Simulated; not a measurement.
Consider the substitution at a C–C bond: `FCC1=C(F)N1` + `O=CO` → `O=COCF` + `FC1=CN1`.

Gas-phase electronic energies from the program, PBE0-D4/def2-TZVP geometries. CCSD(T)/CBS is the MP2 limit (def2-TZVPP, def2-QZVPP) plus CCSD(T) − MP2 in def2-TZVPP, frozen cores. This one scheme is used for every species. Functionals use def2-TZVPP. B3LYP here is the variant with VWN-RPA as its local correlation; programs differ in this. Each species was taken in one conformer, which may not be the lowest.

`FCC1=C(F)N1`:

Z-matrix (Å, degrees):
```
C
C 1 1.450
F 1 1.386 2 112.1
H 1 1.093 2 111.1 3 120.1
H 1 1.094 2 108.9 3 -119.7
C 2 1.273 1 163.1 3 71.9
N 2 1.633 1 136.9 3 -61.2
F 6 1.294 2 150.4 1 36.1
H 7 1.025 2 108.9 1 -95.0
```

`O=CO`:

Cartesian coordinates in Å:
```
O -0.102 0.176 -1.320
C -0.098 -0.329 -0.238
O 0.165 0.307 0.906
H -0.311 -1.388 -0.034
H 0.346 1.233 0.686
```

`O=COCF`:

Z-matrix (Å, degrees):
```
C
F 1 1.360
O 1 1.402 2 109.3
H 1 1.090 2 108.8 3 -115.6
H 1 1.091 2 108.6 3 120.9
C 3 1.349 1 116.4 2 86.4
O 6 1.190 3 125.9 1 2.0
H 6 1.098 3 108.6 1 -178.5
```

`FC1=CN1`:

Z-matrix (Å, degrees):
```
C
C 1 1.267
N 1 1.409 2 74.0
F 1 1.294 2 151.2 3 173.8
H 2 1.070 1 161.6 3 -139.1
H 3 1.024 1 109.2 2 -97.1
```

Problem. Is it downhill or uphill in electronic energy at CCSD(T)/CBS, and by how much? (Best estimate.)

Solution. Computed: Uphill: ΔE = +33.9 kJ/mol.

Problem. What do these levels give: r2SCAN-D4, PBE0-D4, B3LYP-D4, ωB97M-V, r2SCAN, PBE0, HF/def2-TZVPP, CCSD/def2-TZVPP, CCSD(T)/def2-TZVPP, SCS-MP2/def2-QZVPP, HF/CBS(def2), MP2/CBS(def2)? (Best estimate.)

Solution. Computed: r2SCAN-D4 41.2, PBE0-D4 42.6, B3LYP-D4 39.8, ωB97M-V 35.2, r2SCAN 41.0, PBE0 42.4, HF/def2-TZVPP 25.8, CCSD/def2-TZVPP 31.6, CCSD(T)/def2-TZVPP 32.6, SCS-MP2/def2-QZVPP 35.3, HF/CBS(def2) 25.3, MP2/CBS(def2) 40.2 kJ/mol.

Largest T1 diagnostic among the species: 0.016.

From PBE to PBE0 (25 % exact exchange), in def2-TZVPP and without D4, ΔE moves by −4.2 kJ/mol. In def2-TZVPP, CCSD(T) changes the Hartree–Fock value by +6.9 kJ/mol (the triples alone add +1.0 kJ/mol) and MP2 changes it by +13.1 kJ/mol.

Wall times of runs on species here (5 to 9 atoms): PBE0-D4/def2-TZVPP single point (4 runs), 1.1 to 2.3 s each on 2 to 4 threads; B97M-V/def2-TZVPP single point (2 runs), 3.7 to 4.2 s each on 2 threads; CCSD(T)/def2-TZVPP single point (4 runs), 9 s to 2.5 min each on 2 to 4 threads, plus one NVIDIA H100 GPU for one of the runs; CCSD(T)/def2-QZVPP single point (2 runs), 16 s to 8 min each on 2 threads, plus one NVIDIA H100 GPU for one of the runs. They ran on various AMD EPYC and Arm Neoverse processors. The hosts and some GPUs were shared, and the program was a development build.
